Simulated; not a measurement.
The input, for the program:

```yaml
crystal:
  periodic: [false, false, false]
  atoms:
    - {symbol: Li, position_ang: [0.000000, 0.000000, -0.438225]}
    - {symbol: H, position_ang: [0.000000, 0.391571, 1.508881]}
    - {symbol: H, position_ang: [0.000000, -0.391571, 1.508881]}
basis:
  gaussian: {orbitals: aug-cc-pVTZ, occupation: {up: {"A1": 3, "B1": 1, "B2": 1}, down: {"A1": 1}}}
total_charge: -1
magnetization: {spin_polarized: false, initial_magnetization: 4}
correlation: {method: fci, electrons: outside_noble_gas}
```

```sh
$ dft run in.yaml --threads 1 --pin off --events-out ev --progress --plain --max-ram 2393MiB
```

Output:

```
966 factors; integrals over basis functions are off by at most 1.7e-7 eV
mean field evaluation 1: about -211.1867 eV, gradient 1.7e1 eV
mean field evaluation 2: about -216.3147 eV, gradient 7.3e0 eV
mean field evaluation 4: about -222.8975 eV, gradient 3.0e0 eV
mean field evaluation 8: about -223.3847 eV, gradient 1.7e-1 eV
mean field -223.38516971 eV, -8.2092535711 hartree, gradient 3.2e-6 eV, S^2 6.000000; 0 other end points of the search recorded, 0 dependent functions left out
mean field evaluation 16: about -215.3803 eV, gradient 1.4e1 eV
mean field evaluation 32: about -223.3156 eV, gradient 2.8e-1 eV
mean field evaluation 64: about -223.2222 eV, gradient 3.4e-3 eV
mean field evaluation 96: about -223.2221 eV, gradient 1.1e-3 eV
mean field evaluation 128: about -223.3836 eV, gradient 1.6e-1 eV
mean field evaluation 160: about -223.2843 eV, gradient 6.4e-1 eV
mean field evaluation 192: about -223.2221 eV, gradient 1.8e-4 eV
1 core orbitals not correlated: weight in the atoms' cores, before any rotation towards them, 1.000 or more for the frozen orbitals, at most 0.000 for the correlated occupied ones
reference -223.38516971 eV, -8.2092535711 hartree; 4, 0 occupied and 87, 91 virtual orbitals, 966 factors
Error: with vectors over 672804 determinants and the model space of their search the run needs 3.46 GiB of the host's memory, and 2.33 GiB are given
refused for memory
```

The run gave no result to rely on (out of memory).

Ran on 1 thread of Arm Neoverse V2, shared host: 4.7 s wall, 0.49 GiB peak host memory.
